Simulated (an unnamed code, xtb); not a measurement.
System: C5H6N, net charge 1, singlet state. It need not be the lowest isomer of its formula. 
Coordinates optimised at B3LYP-D3(BJ)/def2-TZVP (unnamed code):
```xyz
12

N     -0.0016    -0.0002     1.3035
C      0.0017     0.0003    -1.4087
C      0.0024     1.1843     0.6638
C     -0.0040    -1.1845     0.6633
C     -0.0024    -1.2060    -0.7136
C      0.0042     1.2063    -0.7132
H      0.0030     0.0005    -2.4906
H      0.0041     2.0711     1.2801
H     -0.0072    -2.0716     1.2793
H     -0.0044    -2.1544    -1.2305
H      0.0074     2.1549    -1.2296
H     -0.0028    -0.0004     2.3175
```
Charge +1, spin multiplicity 1.

Harmonic wavenumbers from GFN2-xTB (xtb, at its own minimum), cm⁻¹: 341, 360, 578, 599, 655, 715, 841, 878, 918, 934, 951, 972, 1068, 1079, 1082, 1158, 1185, 1230, 1273, 1335, 1416, 1448, 1561, 1571, 3094, 3094, 3103, 3117, 3120, 3320.

Question: Give the harmonic wavenumbers at B3LYP-D3(BJ)/def2-TZVP (unnamed code, finite differences of forces, unscaled).

Answer: 392, 405, 625, 648, 681, 752, 856, 887, 1000, 1017, 1024, 1053, 1062, 1082, 1086, 1201, 1229, 1293, 1362, 1421, 1524, 1581, 1649, 1669, 3207, 3225, 3226, 3237, 3238, 3545 cm⁻¹. Zero-point energy 64.6 kcal/mol.

Question: From these and the geometry, give the ideal-gas thermochemistry at 298.15 K and 1 atm (rigid rotor, harmonic oscillator).

Answer: Point group C2v, rotational symmetry number 2. Rotational constants 5.832, 5.713, 2.886 GHz. S(trans) 39.06, S(rot) 24.24, S(vib) 4.33, S(elec, spin only) 0.00, S 67.6 cal/(mol K). H(298) - H(0) 3.33 kcal/mol; G - E(el) 47.7 kcal/mol.
